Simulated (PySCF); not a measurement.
A side-by-side comparison of computed properties.

First species: C5H7Cl.
SMILES with atom numbers: `[CH3:1][C@:2]1([Cl:3])[CH:4]=[CH:5][CH2:6]1` (hydrogens: H7, H8, H9 on C1; H10 on C4; H11 on C5; H12, H13 on C6)

Cartesian coordinates in Å at the GFN2-xTB level; atoms count from 1:
```
atom  x, y, z in Å
C1     1.5609    0.1947   -0.3635
C2     0.2240   -0.4677   -0.1103
Cl3    0.4492   -2.2471   -0.0869
C4    -0.9390   -0.0314   -0.9595
C5    -1.6290    0.4421    0.0740
C6    -0.6015    0.0510    1.1013
H7     1.4330    1.2751   -0.3870
H8     2.2657   -0.0638    0.4238
H9     1.9667   -0.1306   -1.3189
H10   -1.1028   -0.0996   -2.0180
H11   -2.5770    0.9356    0.1785
H12   -0.1384    0.8676    1.6533
H13   -0.9162   -0.7254    1.7954
```

Second species: 1-chlorocyclopentene, C₅H₇Cl.
SMILES with atom numbers: `[Cl:1][C:2]1=[CH:3][CH2:4][CH2:5][CH2:6]1` (hydrogens: H7 on C3; H8, H9 on C4; H10, H11 on C5; H12, H13 on C6)

Levels: B3LYP/def2-SVPD for HOMO energy, LUMO energy, HOMO–LUMO gap and static isotropic polarisability; TDDFT B3LYP/def2-SVPD for lowest singlet excitation; TDA B3LYP/def2-SVPD for lowest triplet excitation (Tamm–Dancoff). Geometries: GFN2-xTB. Each structure is a single optimised conformer of the isolated species, non-relativistic unless stated; the electronic structure was computed with PySCF and density fitting.

Values for the first species:

* HOMO energy: -7.40 eV
* LUMO energy: -0.51 eV
* HOMO–LUMO gap: 6.89 eV
* Lowest singlet excitation: 6.25 eV
* Lowest triplet excitation (Tamm–Dancoff): 4.32 eV
* Static isotropic polarisability: 71.1 au

Task: Estimate the same properties for the second species, and the change in each.

Result: 
```json
{"property": "HOMO energy", "first": "-7.40 eV", "second": "-6.68 eV", "second less first": "+0.72 eV"}
{"property": "LUMO energy", "first": "-0.51 eV", "second": "-0.02 eV", "second less first": "+0.49 eV"}
{"property": "HOMO–LUMO gap", "first": "6.89 eV", "second": "6.66 eV", "second less first": "-0.23 eV"}
{"property": "lowest singlet excitation", "first": "6.25 eV", "second": "6.09 eV", "second less first": "-0.16 eV"}
{"property": "lowest triplet excitation (Tamm–Dancoff)", "first": "4.32 eV", "second": "4.19 eV", "second less first": "-0.13 eV"}
{"property": "static isotropic polarisability", "first": "71.1 au", "second": "71.4 au", "second less first": "+0.3 au"}
```

On the first: The principal polarisabilities are 65.4, 66.8 and 81.1 au; their mean is the isotropic value. No computed singlet falls in the visible range (750 to 380 nm, 1.65 to 3.26 eV); S1 lies 2.99 eV above its blue end.

On the second: The 8 singlets span 6.09 to 7.71 eV, and their oscillator strengths add up to 0.31. S1 lies 0.57 eV below the HOMO–LUMO gap; its leading configuration is HOMO→LUMO+1, weight 0.95.

Of two timed runs behind this (TDDFT B3LYP/def2-SVPD; inputs of 13 atoms), the shorter needed 22 s of wall time and the longer 35 s, on one thread (processor not recorded).
